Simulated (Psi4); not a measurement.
# C3H6O (cyclopropanol): CCSD(T)/6-31G(d) (spherical functions)

What is the energy change on altering one bond length of C3H6O (cyclopropanol) at CCSD(T)/6-31G* (spherical functions)? The job is set up through a Python script.

The calculation is run with Psi4 1.11.

16 further runs of the same task are left out: 16 that didn't finish.

## 1. The structure to begin with

C3H6O has 10 atoms, charge 0, and is taken as a singlet. SMILES: `OC1CC1`. The coordinates come from a PBE0-D4/def2-TZVP relaxation. This is one conformer, not always the lowest.

Bond lengths: O1–C2 1.393 Å, C2–C3 1.496 Å, C2–C4 1.484 Å, C3–C4 1.506 Å, O1–H5 0.961 Å, C2–H6 1.088 Å, C3–H7 1.083 Å, C3–H8 1.083 Å, C4–H9 1.082 Å, C4–H10 1.083 Å. Some angles: O1–C2–C3 119.4°, O1–C2–C4 116.1°, C3–C2–C4 60.7°, C2–C3–C4 59.2°, C2–C4–C3 60.0°, O1–C2–H6 114.9°, C3–C2–H6 117.6°, C4–C2–H6 117.5°, C2–O1–H5 108.1°, C2–C3–H7 118.7°.

## 2. The energy at CCSD(T)/6-31G(d) (spherical functions)

job.py

```python
import psi4

psi4.set_memory(2200000000)
psi4.set_num_threads(1)
psi4.core.set_output_file('c3h6o.out', False)

molecule = psi4.geometry("""
0 1
O
C 1 1.392826
C 2 1.495909 1 119.36647
C 2 1.483732 1 116.07874 3 69.55942
H 1 0.961015 2 108.14363 4 144.36298
H 2 1.088155 1 114.89536 5 -73.03926
H 3 1.083082 2 118.72315 6 0.57106
H 3 1.083104 7 115.17944 2 -145.45977
H 4 1.082464 2 118.6671 6 -0.90071
H 4 1.08254 9 115.25007 2 144.06542
units angstrom
symmetry c1
no_reorient
no_com
""")

psi4.set_options({
    'reference': 'rhf',
    'puream': True,
    'e_convergence': 1e-09,
    'd_convergence': 1e-08,
    'scf_type': 'pk',
    'num_frozen_docc': 4,
})

E, wfn = psi4.energy("ccsd(t)/6-31G*", return_wfn=True)
print(f'ccsd(t)/6-31G* energy: {E:.10f} Eh')
```

Command:

```
$ python job.py
```

c3h6o.out:

```text
[...]
  Running in c1 symmetry.
[...]
  Nuclear repulsion =  124.895449479665828
[...]
  Multiplicity = 1
[...]
  Nalpha       = 16
  Nbeta        = 16
[...]
    Number of basis functions: 68
[...]
   @RHF iter   1:  -191.81035559797351   -3.94696e-01   6.13693e-03 ADIIS/DIIS
[...]
   @RHF iter  11:  -191.90560202051688   -9.00968e-12   7.90500e-09 DIIS
[...]
    Orbital Energies [Eh]
    ---------------------
    Doubly Occupied:
       1A    -20.559996     2A    -11.276906     3A    -11.220294
       4A    -11.218274     5A     -1.368194     6A     -1.127667
       7A     -0.829198     8A     -0.810058     9A     -0.708554
      10A     -0.656427    11A     -0.612223    12A     -0.552741
      13A     -0.514460    14A     -0.500274    15A     -0.415277
      16A     -0.398792
[...]
  @RHF Final Energy:  -191.90560202051688
   => Energetics <=
    Nuclear Repulsion Energy =            124.8954494796658281
    One-Electron Energy =                -508.0634365927541580
    Two-Electron Energy =                 191.2623850925714351
    Total Energy =                       -191.9056020205168807
[...]
 Multipole Moments:
 ------------------------------------------------------------------------------------
     Multipole            Electronic (a.u.)      Nuclear  (a.u.)        Total (a.u.)
 ------------------------------------------------------------------------------------
 L = 1.  Multiply by 2.5417464519 to convert [e a0] to [Debye]
 Dipole X            :         -0.5004325           -0.0545808           -0.5550133
 Dipole Y            :          0.9049075           -1.0812945           -0.1763870
 Dipole Z            :         -1.9605695            2.3063093            0.3457398
 Magnitude           :                                                    0.6772652
[...]
      * MP2 total energy                      = -192.466365457308228
[...]
      * CCSD total energy                     = -192.502749151008032
[...]
      * CCSD(T) total energy                  = -192.518929936475644
```

The script printed:

```text
ccsd(t)/6-31G* energy: -192.5189299365 Eh
```

It took 18 s on 1 thread of Intel Xeon Platinum 8259CL at 2.50GHz (Skylake/Cascade Lake), shared host; peak memory 0.35 GiB.

## 3. The distorted shape

c3h6o.xyz

```xyz
10
C3H6O
O     -0.500239     1.004927    -1.326127
C     -0.421969     0.338357    -0.105667
C      0.314101    -0.961463    -0.025597
C      0.917021     0.300997     0.532433
H     -1.133509     0.540967    -1.880437
H     -1.414620     0.488780     0.641340
H     -0.041279    -1.719403     0.661643
H      0.737851    -1.338353    -0.948367
H      0.983941     0.418997     1.606363
H      1.724121     0.749577    -0.032597
```

run.py

```python
import psi4

psi4.set_memory(2200000000)
psi4.set_num_threads(1)
psi4.core.set_output_file('c3h6o.out', False)

with open('c3h6o.xyz') as f:
    atoms = ''.join(f.readlines()[2:])
geom = psi4.geometry('0 1\n' + atoms + 'symmetry c1')

psi4.set_options({
    'basis': '6-31G*',
    'reference': 'rhf',
    'puream': True,
    'e_convergence': 1e-09,
    'd_convergence': 1e-08,
    'scf_type': 'pk',
    'num_frozen_docc': 4,
})

e = psi4.energy('ccsd(t)')
print(f'ccsd(t) energy: {e:.10f} Eh')
```

Command:

```
$ python run.py
```

c3h6o.out:

```text
[...]
  Running in c1 symmetry.
[...]
  Nuclear repulsion =  124.194797137071689
[...]
  Multiplicity = 1
[...]
  Nalpha       = 16
  Nbeta        = 16
[...]
    Number of basis functions: 68
[...]
   @RHF iter   1:  -191.79191891938714   -4.71851e-01   6.22607e-03 ADIIS/DIIS
[...]
   @RHF iter  11:  -191.89050958410425   -1.20792e-11   9.75143e-09 DIIS
[...]
    Orbital Energies [Eh]
    ---------------------
    Doubly Occupied:
       1A    -20.564436     2A    -11.295475     3A    -11.222909
       4A    -11.220646     5A     -1.370988     6A     -1.128387
       7A     -0.830367     8A     -0.797402     9A     -0.697575
      10A     -0.654847    11A     -0.612198    12A     -0.546811
      13A     -0.515967    14A     -0.496572    15A     -0.414135
      16A     -0.397290
[...]
  @RHF Final Energy:  -191.89050958410425
   => Energetics <=
    Nuclear Repulsion Energy =            124.1947971370716886
    One-Electron Energy =                -506.6385991734782124
    Two-Electron Energy =                 190.5532924523022587
    Total Energy =                       -191.8905095841042510
[...]
 Multipole Moments:
 ------------------------------------------------------------------------------------
     Multipole            Electronic (a.u.)      Nuclear  (a.u.)        Total (a.u.)
 ------------------------------------------------------------------------------------
 L = 1.  Multiply by 2.5417464519 to convert [e a0] to [Debye]
 Dipole X            :         -0.8373557            0.5511021           -0.2862536
 Dipole Y            :          1.3177871           -1.9009782           -0.5831912
 Dipole Z            :         -1.5575441            1.6242985            0.0667543
 Magnitude           :                                                    0.6530767
[...]
      * MP2 total energy                      = -192.454238135940642
[...]
      * CCSD total energy                     = -192.491210818022097
[...]
      * CCSD(T) total energy                  = -192.507882482591214
```

Standard output:

```text
ccsd(t) energy: -192.5078824826 Eh
```

Run time: 19 s. Hardware: 1 thread of Intel Xeon Platinum 8259CL at 2.50GHz (Skylake/Cascade Lake), shared host; peak memory 0.34 GiB.

## 4. Results

Level: CCSD(T)/6-31G* (spherical functions), 4 core orbitals frozen.

| quantity | value |
| --- | --- |
| first shape: total energy | -192.51893 Eh |
| first shape: HOMO energy (Hartree–Fock orbitals) | -10.85 eV |
| first shape: LUMO energy (Hartree–Fock orbitals) | 6.39 eV |
| first shape: HOMO–LUMO gap (Hartree–Fock orbitals) | 17.24 eV |
| first shape: correlation energy (4 core orbitals frozen) | -613.3 mEh |
| first shape: (T) correction | -16.18 mEh |
| first shape: T1 diagnostic | 0.009 |
| distorted shape: total energy | -192.50788 Eh |
| distorted shape: HOMO energy (Hartree–Fock orbitals) | -10.81 eV |
| distorted shape: LUMO energy (Hartree–Fock orbitals) | 6.16 eV |
| distorted shape: HOMO–LUMO gap (Hartree–Fock orbitals) | 16.97 eV |
| distorted shape: correlation energy (4 core orbitals frozen) | -617.4 mEh |
| distorted shape: (T) correction | -16.67 mEh |
| distorted shape: T1 diagnostic | 0.009 |
| energy change with the C2–H6 bond stretched from 1.088 to 1.251 Å | 0.301 eV |

**Reading.** With the C2–H6 bond stretched from 1.088 to 1.251 Å the energy rises by 0.30 eV (6.9 kcal/mol). The first shape isn't relaxed at this level, so the change isn't measured from a minimum. The triples (first shape) make up 2.6 % of the correlation energy. The triples (distorted shape) make up 2.7 % of the correlation energy.
